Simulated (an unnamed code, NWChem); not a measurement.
C2HF3 (trifluoroethylene): the vertical energy of the triplet above the singlet from total energies

C2HF3: 6 atoms, total charge 0, spin state singlet. SMILES: `FC=C(F)F`. The shape is that of a PBE0-D4/def2-TZVP optimisation.

Both states at this one shape; open shells run unrestricted unless said. 1 Eh = 27.2114 eV.

| level | program | singlet C2HF3 (Eh) | triplet C2HF3 (Eh) |
| --- | --- | --- | --- |
| HF/3-21G | unnamed code | -372.543411 | -372.399252 |
| wB97X/def2-SVPD | NWChem | -375.939533 | -375.697294 |
| B2PLYP/def2-SVPD, 5 core orbitals frozen | NWChem | -375.734821 | -375.560672 |

Task: Work out the vertical gap, second state less first, at each level.

Result: 
1. HF/3-21G: -372.399252 − (-372.543411) = 0.144159 Eh = 3.92 eV.
2. wB97X/def2-SVPD: -375.697294 − (-375.939533) = 0.242239 Eh = 6.59 eV.
3. B2PLYP/def2-SVPD: -375.560672 − (-375.734821) = 0.174149 Eh = 4.74 eV.

No measured value is set beside it here; the levels span 3.92 to 6.59 eV. Hartree–Fock favours the state with fewer electron pairs, since it lacks pair correlation.

Wall-clock times with 6 atoms in the input: unnamed code (2 runs), 0.64 to 1.2 s each. They ran on one thread. The times give a sense of scale. The hosts were shared, so the times are rough. The unnamed code was a development build.
